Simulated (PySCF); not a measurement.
Frontier orbitals and the lowest excitations

Species: C6H8.
Structure used (GFN2-xTB), in Å, numbered top down from 1:
```
atom  x, y, z in Å
C1     2.9519    0.1295    0.0346
C2     1.5496    0.0708    0.3878
C3     0.3906    0.0216    0.6942
C4    -0.9974   -0.0383    1.0339
C5    -1.9351   -0.8358    0.1657
C6    -2.0012    0.6576    0.1530
H7     3.1442   -0.4997   -0.8347
H8     3.2380    1.1548   -0.2017
H9     3.5616   -0.2230    0.8666
H10   -1.1864   -0.0361    2.1019
H11   -2.7283   -1.3876    0.6476
H12   -1.5178   -1.3316   -0.6976
H13   -1.6291    1.1731   -0.7193
H14   -2.8411    1.1441    0.6258
```

Computed with TDDFT PBE0/def2-SVPD, vertical, gas phase, core orbitals frozen in the response (PySCF 2.14.0, density-fitted response routines).

Kohn–Sham orbitals with the atoms that hold most of them (Löwdin shares over 4%, at most four atoms; ? is withheld):

```csv
orbital,ε (eV),atoms
LUMO+2,1.37,"C2 17%, C3 13%, C6 10%, C5 10%"
LUMO+1,1.04,"C1 19%, C2 12%, H9 10%, H10 9%"
LUMO,?,?
HOMO,-6.76,?
HOMO-1,-7.16,"C2 34%, C3 34%, C1 7%, C4 6%"
HOMO-2,-9.10,"C5 31%, C6 31%, C4 13%, C3 8%"
HOMO-3,-9.59,"C4 32%, C3 15%, C6 15%, C5 15%"
```

(1) Give the leading atoms of the LUMO.

(2) Give the leading atoms of the HOMO.

(3) What is the LUMO energy, and the HOMO–LUMO gap?

## Answers

(1) C1 (bonded to C and 3 H) 20%; C2 (bonded to 2 C) 16%; C3 (bonded to 2 C) 9%; C5 (bonded to 2 C and 2 H) 8%.

(2) C2 (bonded to 2 C) 33%; C3 (bonded to 2 C) 29%; C4 (bonded to 3 C and H) 10%; C6 (bonded to 2 C and 2 H) 7%.

(3) ε(LUMO) = 0.81 eV; the gap is 7.57 eV (0.2782 hartree).

Q: The HOMO–LUMO gap is 7.57 eV. Where does the response calculation put the lowest singlet, and from which orbitals?

A: S1 is at 6.22 eV (f = 0.0022), 1.35 eV below the gap, made of HOMO→LUMO+1 (40%), HOMO→LUMO (35%), HOMO→LUMO+4 (15%). Its leading pair isn't HOMO and LUMO; the energies of that pair differ by 7.80 eV. Without the coupling terms of the response equations the lowest excitation would equal the gap.

Next come S2 at 6.46 eV (f 0.0069), HOMO→LUMO (62%), HOMO→LUMO+1 (31%); S3 at 6.63 eV (f 0.0096), HOMO→LUMO+2 (41%), HOMO-1→LUMO (22%), HOMO-1→LUMO+1 (18%); S4 at 6.80 eV (f 0.0006), HOMO-1→LUMO+2 (75%), HOMO-1→LUMO+5 (16%); S5 at 6.84 eV (f 0.017), HOMO-1→LUMO (69%), HOMO-1→LUMO+1 (22%).

Run time: the TDDFT PBE0/def2-SVPD run behind this (14 atoms in its input) took 34 s (wall time) on one thread of Arm Neoverse N1, with a peak memory of 0.74 GiB. The host was shared with other jobs.
